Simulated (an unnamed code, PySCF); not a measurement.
Stretching the F1–H2 bond in HF (multiplicity 1 held). Energies count from the point at 0.925 Å.


Restricted levels (R-, RO-) in cc, def2 and unpolarised 6-31G sets keep to the state of the molecule at rest. Unrestricted levels (U-) break spin symmetry where that is lower. Active spaces are followed from rest. Left out are points that failed, MP2 points that dive below the minimum, coupled-cluster points behind a jump of the amplitudes or a sharp parting from full CI or MRCI, small-basis points behind a change of solution, and semi-empirical points at long bonds. Levels need not reach the same state.

Correlated levels freeze the cores. Rows in 3-21G carry no dispersion term and start afresh at each structure.

Run with the unnamed code (Gaussian basis) for Hartree–Fock, density functionals and correlated methods; PySCF for 3-21G rows. Values without a source in brackets are computed.

Energies in kJ/mol.

```
R (Å)  R-HF/3-21G  R-PBE/cc-pVTZ  U-r2SCAN/cc-pVTZ  FIC-MRCISD+Q on CASSCF(8,5)/cc-pVTZ
-----  ----------  -------------  ----------------  -----------------------------------
0.740         179            162               152                                  149
0.832          39             33                28                                   26
0.925           0              0                 0                                    0
1.017          14             17                21                                   24
1.109          58            ___                66                                   72
1.248         148            138               153                                  162
1.387         249            222               242                                  252
1.618         413            349               375                                  381
1.849         557            451               456                                  469
2.126         701            ___               510                                  527
2.496         849            622               544                                  557
2.958         973            679               561                                  567
3.698    left out            ___               570                                  569
```

**Question.** What belongs in the gaps?

**Answer.** 
- 3.698, R-PBE/cc-pVTZ: 719
- 2.126, R-PBE/cc-pVTZ: 542
- 1.109, R-PBE/cc-pVTZ: 58

Doubts at one or more of the structures used: a restricted determinant that unrestricted orbitals would lower (R-HF/3-21G, R-PBE/cc-pVTZ); a spin-contaminated determinant (U-r2SCAN/cc-pVTZ).

The unnamed code is a first-principles code.
